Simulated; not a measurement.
System: AlF3, net charge 0, triplet state. SMILES of the parent species: [Al]([F])([F])[F]
Structure (B3LYP-D3(BJ)/def2-TZVP minimum search):
```xyz
4

Al     0.2319     0.2139     0.5373
F     -1.3969    -0.3645    -0.0091
F     -0.3305     0.9820    -1.0054
F      1.3925    -0.9265     0.2384
```
Charge 0, spin multiplicity 3.

Computed values are from the program. Frozen core in correlated methods unless marked; unrestricted references for open shells; no spin-orbit coupling. Non-relativistic.

In the largest basis the Hartree-Fock reference is not the lowest determinant (it is unstable), so HF and MP2 rows are strained.  The program attaches cautions to coupled-cluster runs of this state: other roots.

Question: What is the zero-point energy at B3LYP-D3(BJ)/def2-TZVP, harmonic?

Answer: 3.7 kcal/mol.

Question: What is the T1 diagnostic at CCSD/cc-pV(T+d)Z?

Answer: 0.018.

Question: What is the highest harmonic wavenumber at B3LYP-D3(BJ)/def2-TZVP?

Answer: 828 cm⁻¹.

Question: What is the dipole moment at CCSD(T)/aug-cc-pV(D+d)Z?

Answer: 1.66 D.
